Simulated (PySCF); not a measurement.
A species of formula C2HClN2S has this rotational fingerprint, computed with PBE0-D3(BJ)/def2-SVP geometry optimisation, gas phase (PySCF):

| Property | Result |
| --- | --- |
| Rotational constants | A = 7749, B = 1618, C = 1338 MHz |
| Dipole components | \|μa\| = 0.07 D, \|μb\| = 0.84 D, \|μc\| = 0.00 D |
| Inertial defect | 0.00 u·Å² |
| κ | -0.91 |

Problem. Which structure is it? (One computed conformer of each.)
A. `ClC1=NC=NS1`
B. `c1(cnsn1)Cl`

Solution. B. It is Clc1cnsn1, a near-prolate asymmetric top, point group Cs. The candidates at the same level (rigid rotor, commonest isotopes):

| SMILES | A (MHz) | B (MHz) | C (MHz) | μa (D) | μb (D) | μc (D) | Δ (u·Å²) | point group | rotor |
| --- | --- | --- | --- | --- | --- | --- | --- | --- | --- |
| Clc1ncns1 | 5878 | 1939 | 1458 | 0.51 | 0.59 | 0.00 | 0.00 | Cs | asymmetric top |
| Clc1cnsn1 | 7749 | 1618 | 1338 | 0.07 | 0.84 | 0.00 | 0.00 | Cs | near-prolate asymmetric top |

`Clc1ncns1` has A 24 % too low. In the right answer the mirror of this Cs structure is the ab plane, so μc vanishes by symmetry. No structure here is proved a minimum.

Time and hardware: of two timed runs behind this (PBE0-D3(BJ)/def2-SVP geometry optimisation; inputs of 7 atoms), the shorter took 13 s of wall time and the longer 18 s, on one thread (processor not recorded).
